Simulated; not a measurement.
Solid ammonia was calculated with RPBE (plane waves, PAW).

Numerical settings: plane-wave cutoff 520 eV, 8×8×8 k mesh, Fermi–Dirac smearing 0.01 eV, scalar-relativistic PAW data made under PBE.

Computed at the level's own relaxed cell.

Question: What does this level give for the volume per atom, bulk modulus B0, equilibrium lattice constant a and band gap?

Answer: 
- volume per atom: 11.53 Å³/atom
- bulk modulus B0: 2.48 GPa
- equilibrium lattice constant a: 5.696 Å
- band gap: 4.18 eV (direct)

Note: for a layered or molecular solid the relaxed cell lies over 5 % above the published volume, where the minimum can be shallow; the cell comes from a level without a dispersion term, which matters for the spacing of layers, chains or molecules; the bulk modulus comes from volumes at which shape and atoms were relaxed.

The computed numbers hold no vibrational or temperature effects.

It cost around 20 core-minutes (rough) of CPU time.

The program is an electronic-structure code.
